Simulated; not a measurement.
Program: an electronic-structure code.

The input (input.yaml):

```yaml
crystal:
  periodic: [false, false, false]
  atoms:
    - { symbol: H, position_ang: [-0.059874, -0.126724, -0.840589] }
    - { symbol: "N", position_ang: [0.745214, 0.507334, -0.863198] }
    - { symbol: Si, position_ang: [1.169643, 1.315977, 0.620394] }
    - { symbol: C, position_ang: [-1.774091, -1.622564, -0.180597] }
    - { symbol: H, position_ang: [1.492027, 0.091565, -1.419284] }
    - { symbol: H, position_ang: [-0.07664, 1.947567, 1.157982] }
    - { symbol: H, position_ang: [2.188198, 2.365908, 0.302089] }
    - { symbol: H, position_ang: [1.746412, 0.468103, 1.726551] }
    - { symbol: H, position_ang: [-2.346494, -1.32905, -1.058161] }
    - { symbol: H, position_ang: [-1.173159, -2.529015, -0.202878] }
    - { symbol: H, position_ang: [-1.911335, -1.089102, 0.757691] }
magnetization:
  spin_polarized: true
  initial_magnetization: 1
basis:
  gaussian: { orbitals: def2-mTZVP }
hamiltonian:
  xc: pbe
  dispersion: d4
neb:
  order_check: false
  images: 5
  f_tol: 0.05
  max_iterations: 8
  final_atoms:
    - { symbol: H, position_ang: [-0.99121966, -0.56616905, -0.89947479] }
    - { symbol: "N", position_ang: [1.02114345, 0.73080955, -1.03483665] }
    - { symbol: Si, position_ang: [1.20624305, 1.31405482, 0.62410454] }
    - { symbol: C, position_ang: [-1.53410483, -1.323234, -0.31571126] }
    - { symbol: H, position_ang: [1.64797173, -0.059441, -1.26630032] }
    - { symbol: H, position_ang: [-0.10345466, 1.87154273, 1.07705684] }
    - { symbol: H, position_ang: [2.20329491, 2.44026756, 0.54918626] }
    - { symbol: H, position_ang: [1.70315175, 0.31647077, 1.63350395] }
    - { symbol: H, position_ang: [-2.46331643, -1.58238885, -0.83873776] }
    - { symbol: H, position_ang: [-0.91526258, -2.22270434, -0.20389235] }
    - { symbol: H, position_ang: [-1.77454573, -0.91920918, 0.67510155] }
  initial_path:
    images:
      - { positions_ang: [[-0.059874, -0.126724, -0.840589], [0.745214, 0.507334, -0.863198], [1.169643, 1.315977, 0.620394], [-1.774091, -1.622564, -0.180597], [1.492027, 0.091565, -1.419284], [-0.07664, 1.947567, 1.157982], [2.188198, 2.365908, 0.302089], [1.746412, 0.468103, 1.726551], [-2.346494, -1.32905, -1.058161], [-1.173159, -2.529015, -0.202878], [-1.911335, -1.089102, 0.757691]] }
      - { positions_ang: [[-0.18393014, -0.22016498, -0.73413446], [0.70054979, 0.47473887, -0.81952898], [1.1580477, 1.30791776, 0.62452313], [-1.66690773, -1.5248506, -0.22465418], [1.42072501, 0.00195891, -1.35068848], [-0.07645033, 1.92764678, 1.16917162], [2.14207414, 2.34626612, 0.23221645], [1.77842215, 0.49086565, 1.71041904], [-2.27996024, -1.26509388, -1.07564831], [-1.10737122, -2.45038316, -0.2583004], [-1.88529813, -1.08890247, 0.72662456]] }
      - { positions_ang: [[-0.30798627, -0.31360597, -0.62767991], [0.65588557, 0.44214374, -0.77585996], [1.1464524, 1.29985852, 0.62865226], [-1.55972445, -1.42713719, -0.26871136], [1.34942301, -0.08764717, -1.28209296], [-0.07626067, 1.90772655, 1.18036123], [2.09595027, 2.32662424, 0.1623439], [1.8104323, 0.51362831, 1.69428709], [-2.21342647, -1.20113776, -1.09313562], [-1.04158344, -2.37175133, -0.3137228], [-1.85926126, -1.08870294, 0.69555812]] }
      - { positions_ang: [[-0.43204241, -0.40704695, -0.52122537], [0.61122136, 0.4095486, -0.73219093], [1.1348571, 1.29179928, 0.63278139], [-1.45254118, -1.32942379, -0.31276854], [1.27812102, -0.17725326, -1.21349743], [-0.076071, 1.88780633, 1.19155085], [2.04982641, 2.30698236, 0.09247135], [1.84244245, 0.53639096, 1.67815513], [-2.14689271, -1.13718164, -1.11062294], [-0.97579566, -2.29311949, -0.36914519], [-1.83322439, -1.08850341, 0.66449167]] }
      - { positions_ang: [[-0.61843483, -0.46008765, -0.64730851], [0.74786205, 0.51663558, -0.83307284], [1.15865242, 1.29921779, 0.62988911], [-1.47972906, -1.32736053, -0.31374944], [1.40140459, -0.1379825, -1.2310984], [-0.08519889, 1.88238513, 1.15338618], [2.10098258, 2.35141076, 0.24470965], [1.79601222, 0.46308423, 1.6632714], [-2.25236728, -1.28558404, -1.01999454], [-0.95561796, -2.26964778, -0.31406091], [-1.81366483, -1.032072, 0.6680283]] }
      - { positions_ang: [[-0.80482724, -0.51312835, -0.77339165], [0.88450275, 0.62372257, -0.93395474], [1.18244774, 1.30663631, 0.62699682], [-1.50691695, -1.32529726, -0.31473035], [1.52468816, -0.09871175, -1.24869936], [-0.09432678, 1.87696393, 1.11522151], [2.15213874, 2.39583916, 0.39694795], [1.74958199, 0.3897775, 1.64838768], [-2.35784186, -1.43398644, -0.92936615], [-0.93544027, -2.24617606, -0.25897663], [-1.79410528, -0.97564059, 0.67156492]] }
      - { positions_ang: [[-0.99121966, -0.56616905, -0.89947479], [1.02114345, 0.73080955, -1.03483665], [1.20624305, 1.31405482, 0.62410454], [-1.53410483, -1.323234, -0.31571126], [1.64797173, -0.059441, -1.26630032], [-0.10345466, 1.87154273, 1.07705684], [2.20329491, 2.44026756, 0.54918626], [1.70315175, 0.31647077, 1.63350395], [-2.46331643, -1.58238885, -0.83873776], [-0.91526258, -2.22270434, -0.20389235], [-1.77454573, -0.91920918, 0.67510155]] }
  n_images: 5
```

Launched with:

```bash
$ dft run input.yaml --threads 2 --pin off --max-ram 3072MiB --backend cpu --events-out ev --progress --plain --runs-dir out
```

**Question.** What happens when this is run?

**Answer.** The program refused the input.

```
Error: YAML parse error: error: line 49 column 3: unknown field `n_images`, expected one of images, spring, climbing, order_check, relax_end_points, f_tol, exx_force_gate, max_iterations, max_displacement, density_extrapolation, optimiser, initial_path, freeze_fraction, magnetization_jump, magnetization_bend, levels_near_fermi, parallel_images, constraints, final_atoms
  --> <input>:49:3
   |
47 |       - { positions_ang: [[-0.80482724, -0.51312835, -0.77339165], …
48 |       - { positions_ang: [[-0.99121966, -0.56616905, -0.89947479], …
49 |   n_images: 5
   |   ^ unknown field `n_images`, expected one of images, spring, climbing, order_check, relax_end_points, f_tol, exx_force_gate, max_iterations, max_displacement, density_extrapolation, optimiser, initial_path, freeze_fraction, magnetization_jump, magnetization_bend, levels_near_fermi, parallel_images, constraints, final_atoms
```

The PBE-D4/def2-mTZVP path search behind this (11 atoms in its input) lasted 0.03 s of wall time on 2 threads of Arm Neoverse V1. The host was shared with other jobs. The program was a development build.
